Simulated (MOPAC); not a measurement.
# C5H8 (Ethenylcyclopropane) at PM6-DH+

Aim: the vertical ionisation energy of C5H8 (Ethenylcyclopropane) at PM6-DH+, from 2 runs. 

Program for the calculation: MOPAC 23.2.5.

6 further runs of the same task are left out: 3 that didn't finish, 3 set aside as unsound or not needed.

**1. The molecule**

C5H8 has 13 atoms, charge 0, and is taken as a singlet. As SMILES, `C=CC1CC1`. Geometry: optimised at PM6-DH+. This is one conformer, not always the lowest.

Bond lengths: C1–C2 1.332 Å, C2–C3 1.482 Å, C3–C4 1.526 Å, C3–C5 1.526 Å, C4–C5 1.512 Å, C1–H6 1.080 Å, C1–H7 1.080 Å, C2–H8 1.092 Å, C3–H9 1.099 Å, C4–H10 1.088 Å, C4–H11 1.087 Å, C5–H12 1.088 Å, C5–H13 1.087 Å. Some angles: C1–C2–C3 123.1°, C2–C3–C4 119.3°, C2–C3–C5 119.4°, C4–C3–C5 59.4°, C3–C4–C5 60.3°, C3–C5–C4 60.3°, C1–C2–H8 121.5°, C3–C2–H8 115.4°, C2–C1–H6 123.1°, C2–C1–H7 124.0°.

**2. Vibrational wavenumbers at PM6-DH+**

Input file input.mop:

```
PM6-DH+ THERMO(200,600,200) FORCE AUX(PRECISION=6) T=10M THREADS=1
C5H8 charge 0
C=CC1CC1
C     -1.972847 1    -1.127949 1    -0.037485 1
C     -1.115123 1    -0.109332 1     0.009087 1
C      0.356176 1    -0.289233 1    -0.002472 1
C      1.227393 1     0.722325 1    -0.742279 1
C      1.236834 1     0.689560 1     0.769335 1
H     -3.044953 1    -0.997563 1    -0.029772 1
H     -1.675673 1    -2.165178 1    -0.086884 1
H     -1.460895 1     0.925795 1     0.058340 1
H      0.675319 1    -1.340851 1    -0.027250 1
H      0.760146 1     1.557462 1    -1.259071 1
H      2.093523 1     0.368575 1    -1.296211 1
H      0.776688 1     1.501751 1     1.327484 1
H      2.109850 1     0.312345 1     1.296413 1
```

Run with:

```console
mopac input.mop
```

input.out:

```text
MOPAC v23.2.5
PM6-DH+ CALCULATION RESULTS
[...]
           Empirical Formula: C5 H8  =    13 atoms
      MOLECULAR POINT GROUP   :   Cs
[...]
 DIPOLE           X         Y         Z       TOTAL
 POINT-CHG.     0.293     0.078     0.003     0.303
 HYBRID         0.032     0.006     0.002     0.033
 SUM            0.325     0.084     0.005     0.336
          GRADIENT NORM =   0.12449
[...]
          ZERO POINT ENERGY      66.761 KCAL/MOL
[...]
 FREQUENCY            73.68         C  1 -- C  2         +21.7% (552.4%)      0.1%
[...]
 FREQUENCY           297.32         C  1 -- C  2         +16.2% (200.1%)      0.0%
[...]
 FREQUENCY          2757.65         C  2 -- H  8         +43.6% ( 66.7%)     99.8%
[...]
 FREQUENCY          2787.67         C  5 -- H 13         +23.1% ( 47.6%)     95.4%
[...]
 FREQUENCY          2792.14         C  5 -- H 13         +30.3% ( 54.4%)     94.6%
[...]
 FREQUENCY          2792.68         C  1 -- H  6         +40.7% ( 63.3%)     95.2%
[...]
   TEMP. (K)   PARTITION FUNCTION   H.O.F.    ENTHALPY  HEAT CAPACITY ENTROPY
                                   KCAL/MOL   CAL/MOLE    CAL/K/MOL  CAL/K/MOL
 298.00  VIB.     0.7645D+01                  1642.3294    13.6327     9.5531
         ROT.     0.7546D+05                   888.2803     2.9808    25.2997
         INT.     0.5768D+06                  2530.6097    16.6135    34.8529
         TRA.     0.5435D+27                  1480.4672     4.9680    38.5714
         TOT.                       26.158    4011.0769    21.5815    73.4242
 200.00  VIB.     0.3290D+01                   631.3910     7.2772     5.5237
         ROT.     0.4149D+05                   596.1613     2.9808    24.1110
[...]
           FORCE CONSTANT IN CARTESIAN COORDINATES (Millidynes/A)
    ATOM   CHEMICAL       X               Y               Z
   NUMBER   SYMBOL  FORCE CONSTANT  FORCE CONSTANT  FORCE CONSTANT
      1       C       15.020442        6.544071        2.029691
      2       C       15.625294        7.713254        2.316666
      3       C        9.933631        7.912757        3.614387
      4       C        4.953416        6.706639        8.388258
      5       C        5.202244        6.694351        8.151718
      6       H        1.882456        3.067898        0.351107
      7       H        1.935260        3.010975        0.370164
      8       H        1.805637        3.271775        0.384653
      9       H        1.909416        3.187328        0.511960
     10       H        0.901236        2.866306        1.711189
[...]
 * JOB ENDED NORMALLY *
[...]
```

It took 0.1 s on 1 thread of Intel Xeon 6975P-C (Granite Rapids), shared host.

**3. The doublet cation: the energy at PM6-DH+**

input.mop, as its differences from that of step 2:

```diff
@@ -1,4 +1,4 @@
-PM6-DH+ THERMO(200,600,200) FORCE AUX(PRECISION=6) T=10M THREADS=1
-C5H8 charge 0
-C=CC1CC1
+PM6-DH+ UHF 1SCF DISP CHARGE=1 DOUBLET AUX(PRECISION=9) THREADS=1
+
+
 C     -1.972847 1    -1.127949 1    -0.037485 1
```

Run with:

```console
mopac input.mop
```

input.out, cut to the lines that bear on the results:

```text
MOPAC v23.2.5
PM6-DH+ CALCULATION RESULTS
[...]
           Empirical Formula: C5 H8  =    13 atoms
      MOLECULAR POINT GROUP   :   Cs
[...]
     SCF FIELD WAS ACHIEVED
[...]
                              SUM =        243.42645 KCAL/MOL = FINAL HEAT OF FORMATION
          TOTAL ENERGY            =       -710.53017 EV
          ELECTRONIC ENERGY       =      -2828.16971 EV
          CORE-CORE REPULSION     =       2117.63954 EV
          COSMO AREA              =        123.38 SQUARE ANGSTROMS
          COSMO VOLUME            =        109.35 CUBIC ANGSTROMS
          IONIZATION POTENTIAL    =         16.558063 EV
          ALPHA SOMO LUMO (EV)    =        -16.558 -6.145
          BETA  SOMO LUMO (EV)    =        -16.843 -8.991
          NO. OF ALPHA ELECTRONS  =         14
          NO. OF BETA  ELECTRONS  =         13
          MOLECULAR WEIGHT        =         68.1182         POINT GROUP:  Cs
[...]
                             CARTESIAN COORDINATES
   1    C       -1.972847000    -1.127949000    -0.037485000
[...]
              NET ATOMIC CHARGES AND DIPOLE CONTRIBUTIONS
  ATOM NO.   TYPE          CHARGE      No. of ELECS.   s-Pop       p-Pop
    1          C          -0.064146        4.0641     1.16366     2.90049
    2          C           0.116798        3.8832     1.14741     2.73579
    3          C          -0.238852        4.2389     1.09981     3.13904
    4          C          -0.197766        4.1978     1.09924     3.09853
    5          C          -0.200548        4.2005     1.09897     3.10158
    6          H           0.203767        0.7962     0.79623
    7          H           0.199612        0.8004     0.80039
    8          H           0.188910        0.8111     0.81109
    9          H           0.208406        0.7916     0.79159
   10          H           0.187993        0.8120     0.81201
   11          H           0.203756        0.7962     0.79624
   12          H           0.188170        0.8118     0.81183
[...]
 DIPOLE           X         Y         Z       TOTAL
 POINT-CHG.    -2.306    -0.771    -0.035     2.432
 HYBRID        -0.346    -0.256    -0.005     0.430
 SUM           -2.653    -1.027    -0.040     2.845
[...]
                    (S**2)  =    0.767040
[...]
 * JOB ENDED NORMALLY *
[...]
```

It took 0.04 s on 1 thread of Intel Xeon 6975P-C (Granite Rapids), shared host.

**4. Results**

At PM6-DH+:

| quantity | value |
| --- | --- |
| run 2, PM6-DH+: heat of formation | 26.2 kcal/mol |
| run 2, PM6-DH+: lowest harmonic wavenumber | 74 cm⁻¹ |
| run 2, PM6-DH+: highest harmonic wavenumber | 2793 cm⁻¹ |
| run 2, PM6-DH+: zero-point energy | 279.3 kJ/mol |
| doublet cation: total energy | -26.11150 Eh |
| doublet cation: HOMO energy (over α and β) | -16.56 eV |
| doublet cation: LUMO energy (over α and β) | -8.99 eV |
| doublet cation: dispersion energy | -2.39 kJ/mol |
| doublet cation: heat of formation | 243.4 kcal/mol |
| doublet cation: ⟨S²⟩ | 0.767 |
| vertical ionisation energy (to the doublet cation) | 9.422 eV |

In words: The vertical ionisation energy comes to 9.42 eV (217 kcal/mol). All 33 modes (run 2, PM6-DH+) are real, so the shape is a minimum at this level.
